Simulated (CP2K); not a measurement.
# singlet [CF3]+: levels of theory compared

Aim: a comparison of 4 runs (AM1, GFN1-xTB, GFN2-xTB, PM3) of singlet [CF3]+. 

The calculation is run with CP2K 2026.2.

### 1 The structure to begin with

[CF3]+ has 4 atoms, charge +1, and is taken as a singlet. SMILES of the parent species: `F[C](F)F`. Geometry: relaxed at PBE0-D4/def2-TZVP. That shape belongs to the parent species and isn't relaxed for this state.

Bond lengths: F1–C2 1.313 Å, C2–F3 1.313 Å, C2–F4 1.313 Å. Angles: F1–C2–F3 111.4°, F1–C2–F4 111.4°, F3–C2–F4 111.4°.

### 2 The energy at AM1 (run 1)

Contents of job.inp:

```
&GLOBAL
 PROJECT job
 RUN_TYPE ENERGY
 PRINT_LEVEL MEDIUM
&END GLOBAL

&FORCE_EVAL
 METHOD Quickstep
 &DFT
  CHARGE 1
  MULTIPLICITY 1
  # Quickstep
  &QS
   METHOD AM1
   EPS_DEFAULT 1.0E-10
   &SE
    &COULOMB
     CUTOFF [angstrom] 50
     RC_RANGE [angstrom] 0
    &END COULOMB
    &EXCHANGE
     CUTOFF [angstrom] 50
     RC_RANGE [angstrom] 0
    &END EXCHANGE
   &END SE
  &END QS
  # no periodic images
  &POISSON
   PERIODIC NONE
   POISSON_SOLVER ANALYTIC
  &END POISSON
  # self-consistent field
  &SCF
   SCF_GUESS ATOMIC
   EPS_SCF 1.0E-07
   MAX_SCF 100
   ADDED_MOS 8
   &DIAGONALIZATION
    ALGORITHM STANDARD
   &END DIAGONALIZATION
   &MIXING
    METHOD DIRECT_P_MIXING
    ALPHA 0.4
   &END MIXING
  &END SCF
  # extra output
  &PRINT
   &MOMENTS
    PERIODIC F
    REFERENCE COM
    MAX_MOMENT 1
   &END MOMENTS
   &MO ON
    ENERGIES T
    OCCUPATION_NUMBERS T
    NDIGITS 6
    &EACH
     QS_SCF 0
    &END EACH
    ADD_LAST NUMERIC
   &END MO
   &HIRSHFELD OFF
   &END HIRSHFELD
  &END PRINT
 &END DFT
 &SUBSYS
  &CELL
   ABC [angstrom] 17.9 18.1 16.6
   PERIODIC NONE
  &END CELL
  &COORD
   F     -1.227500     0.024900     0.265400
   C     -0.039500    -0.059500    -0.286700
   F      0.658900    -1.044900     0.227300
   F      0.608100     1.079500    -0.205900
  &END COORD
  &TOPOLOGY
   &CENTER_COORDINATES
   &END CENTER_COORDINATES
  &END TOPOLOGY
 &END SUBSYS
&END FORCE_EVAL
```

Launch:

```sh
$ OMP_NUM_THREADS=1 cp2k.psmp -i job.inp > job.out 2>&1
```

Log:

```text
CP2K| version string:                                       CP2K version 2026.2
[...]
 GLOBAL| Method name                                                        CP2K
[...]
 GLOBAL| Run type                                                         ENERGY
[...]
 *** WARNING in qs_environment.F:2210 :: More added MOs requested than     ***
 *** available. The full set of unoccupied MOs will be used. Use           ***
 *** 'ADDED_MOS -1' to always use all available MOs and to get rid of this ***
[...]
                             - Atoms:                                          4
[...]
                             - Spherical basis functions:                     16
[...]
 Number of electrons:                                                         24
[...]
     1 P_Mix/Diag. 0.40E+00    0.0     0.62619696       -53.4003362354 -5.34E+01
[...]
    15 DIIS/Diag.  0.15E-07    0.0     0.00000004       -57.7995290792 -1.38E-12
  *** SCF run converged in    15 steps ***
  Core-core repulsion energy [eV]:                           1669.83997146646630
  Core Hamiltonian energy [eV]:                             -2567.38684397697625
  Two-electron integral energy [eV]:                        -1350.51659998342780
  Electronic energy [eV]:                                   -3242.64514396868981
  Total energy [eV]:                                        -1572.80517250222374
  Atomic reference energy [eV]:                              1577.55547777888205
  Heat of formation [kcal/mol]:                               109.54465072770134
[...]
 SE_DIPOLE| Moment [Debye]          0.19554213       0.29503041       1.41961517
 SE_DIPOLE| Derivative [a.u.]       0.00000000       0.00000000       0.00000000
 ENERGY| Total FORCE_EVAL ( QS ) energy [hartree]            -57.799529079197235
[...]
```

Run time: 0.26 s. Hardware: 1 thread of Arm Neoverse V1, shared host.

### 3 The energy at GFN1-xTB (run 2)

Contents of run.inp:

```
&GLOBAL
  PROJECT run
  RUN_TYPE ENERGY
  PRINT_LEVEL MEDIUM
&END GLOBAL

&FORCE_EVAL
  METHOD QUICKSTEP
  &DFT
    CHARGE 1
    MULTIPLICITY 1
    &QS
      METHOD XTB
      EPS_DEFAULT 1.0E-10
      &XTB
        GFN_TYPE TBLITE
        &TBLITE
          METHOD GFN1
        &END TBLITE
        CHECK_ATOMIC_CHARGES F
      &END XTB
    &END QS
    &POISSON
      PERIODIC NONE
      POISSON_SOLVER ANALYTIC
    &END POISSON
    &SCF
      SCF_GUESS ATOMIC
      EPS_SCF 1.0E-07
      MAX_SCF 150
      ADDED_MOS 8
      &DIAGONALIZATION
        ALGORITHM STANDARD
      &END DIAGONALIZATION
      &MIXING
        METHOD DIRECT_P_MIXING
        ALPHA 0.4
      &END MIXING
      &SMEAR ON
        METHOD FERMI_DIRAC
        ELECTRONIC_TEMPERATURE [K] 300
      &END SMEAR
    &END SCF
    &PRINT
      &MOMENTS
        PERIODIC F
        REFERENCE COM
        MAX_MOMENT 1
      &END MOMENTS
      &MO ON
        ENERGIES T
        OCCUPATION_NUMBERS T
        NDIGITS 6
        &EACH
          QS_SCF 0
        &END EACH
        ADD_LAST NUMERIC
      &END MO
      &HIRSHFELD OFF
      &END HIRSHFELD
    &END PRINT
  &END DFT
  &SUBSYS
    &CELL
      ABC [angstrom] 13.9 14.1 12.6
      PERIODIC NONE
    &END CELL
    &COORD
      F      6.006800     7.057600     6.576050
      C      7.194800     6.973200     6.023950
      F      7.893200     5.987800     6.537950
      F      7.842400     8.112200     6.104750
    &END COORD
  &END SUBSYS
&END FORCE_EVAL
```

Launch:

```sh
$ OMP_NUM_THREADS=1 cp2k.psmp -i run.inp > run.out 2>&1
```

Log:

```text
CP2K| version string:                                       CP2K version 2026.2
[...]
 GLOBAL| Method name                                                        CP2K
[...]
 GLOBAL| Run type                                                         ENERGY
[...]
                             - Atoms:                                          4
[...]
                             - Spherical basis functions:                     16
[...]
 Number of electrons:                                                         24
[...]
  *** SCF run converged in    13 steps ***
[...]
  Fermi energy:                                                -0.84440989095739
[...]
 TB_DIPOLE| Moment [Debye]         -0.17796302      -0.26842936      -1.29221709
 TB_DIPOLE| Derivative [a.u.]       0.00000000       0.00000000       0.00000000
[...]
 ENERGY| Total FORCE_EVAL ( QS ) energy [hartree]            -16.845781866986290
[...]
```

Run time: 0.26 s. Hardware: 1 thread of Arm Neoverse V1, shared host.

Run 3 isn't shown in full; the table further down has it.

### 4 A single-point energy at PM3 (run 4)

Contents of calc.inp:

```
&FORCE_EVAL
    METHOD Quickstep
    &DFT
        CHARGE 1
        MULTIPLICITY 1
        &QS
            METHOD PM3
            EPS_DEFAULT 1.0E-10
            &SE
                &COULOMB
                    CUTOFF [angstrom] 50
                    RC_RANGE [angstrom] 0
                &END COULOMB
                &EXCHANGE
                    CUTOFF [angstrom] 50
                    RC_RANGE [angstrom] 0
                &END EXCHANGE
            &END SE
        &END QS
        &POISSON
            PERIODIC NONE
            POISSON_SOLVER ANALYTIC
        &END POISSON
        &SCF
            SCF_GUESS ATOMIC
            EPS_SCF 1.0E-07
            MAX_SCF 50
            &OT ON
                MINIMIZER DIIS
                PRECONDITIONER FULL_SINGLE_INVERSE
            &END OT
            &OUTER_SCF
                EPS_SCF 1.0E-07
                MAX_SCF 8
            &END OUTER_SCF
        &END SCF
        &PRINT
            &MOMENTS
                PERIODIC F
                REFERENCE COM
                MAX_MOMENT 1
            &END MOMENTS
            &MO_CUBES
                NLUMO 3
                NHOMO -1
                WRITE_CUBE F
            &END MO_CUBES
            &HIRSHFELD OFF
            &END HIRSHFELD
        &END PRINT
    &END DFT
    &SUBSYS
        &CELL
            ABC [angstrom] 17.9 18.1 16.6
            PERIODIC NONE
        &END CELL
        &COORD
            F      8.006800     9.057600     8.576050
            C      9.194800     8.973200     8.023950
            F      9.893200     7.987800     8.537950
            F      9.842400    10.112200     8.104750
        &END COORD
    &END SUBSYS
&END FORCE_EVAL

&GLOBAL
    PROJECT_NAME calc
    RUN_TYPE ENERGY
    PRINT_LEVEL MEDIUM
&END GLOBAL
```

Launch:

```sh
$ OMP_NUM_THREADS=1 cp2k.psmp calc.inp > calc.out
```

Log:

```text
CP2K| version string:                                       CP2K version 2026.2
[...]
 GLOBAL| Method name                                                        CP2K
[...]
 GLOBAL| Run type                                                         ENERGY
[...]
                             - Atoms:                                          4
[...]
                             - Spherical basis functions:                     16
[...]
 Number of electrons:                                                         24
[...]
     1 OT DIIS     0.80E-01    0.0     0.37169100       -49.6924258930 -4.97E+01
[...]
     4 OT DIIS     0.80E-01    0.0     0.00000005       -52.4780930991 -7.39E-13
  *** SCF run converged in     4 steps ***
  Core-core repulsion energy [eV]:                           1501.59761887161858
  Core Hamiltonian energy [eV]:                             -2412.27519265318278
  Two-electron integral energy [eV]:                        -1034.64792319738831
  Electronic energy [eV]:                                   -2929.59915425187728
  Total energy [eV]:                                        -1428.00153538025847
  Atomic reference energy [eV]:                              1433.64935877888138
  Heat of formation [kcal/mol]:                               130.24191194910031
[...]
 SE_DIPOLE| Moment [Debye]          0.28950774       0.43655109       2.10209094
 SE_DIPOLE| Derivative [a.u.]       0.00000000       0.00000000       0.00000000
 *** WARNING in qs_scf_post_se.F:140 :: Printing of MO cube files not ***
 *** implemented for Semi-Empirical method.                           ***
 ENERGY| Total FORCE_EVAL ( QS ) energy [hartree]            -52.478093099120230
[...]
```

It took 0.64 s on 1 thread of Arm Neoverse V1, shared host.

### 5 The series

```
run     level  SCF iteration cap                cell  vacuum round the molecule  energy (Eh)  HOMO energy (eV)  LUMO energy (eV)  HOMO–LUMO gap (eV)  wall time
  1       AM1                100  (17.9, 18.1, 16.6)                          8   -57.799529            -23.62            -10.69               12.93     0.26 s
  2  GFN1-xTB                150  (13.9, 14.1, 12.6)                          6   -16.845782            -26.17            -22.08                4.09     0.26 s
  3  GFN2-xTB                150  (17.9, 18.1, 16.6)                          8   -15.661557            -24.62            -20.90                3.72     0.26 s
  4       PM3                 50  (17.9, 18.1, 16.6)                          8   -52.478093                 –                 –                   –     0.64 s
```

### 6 Results

| quantity | value |
| --- | --- |
| run 4: total energy | -52.47809 Eh |
| run 4: heat of formation | 130.2 kcal/mol |

What this shows: Among the like runs compared (one geometry, species and surroundings), the HOMO–LUMO gap runs from 3.72 eV (GFN2-xTB) to 12.93 eV (AM1). All runs together took 1.4 s, the longest 0.64 s.
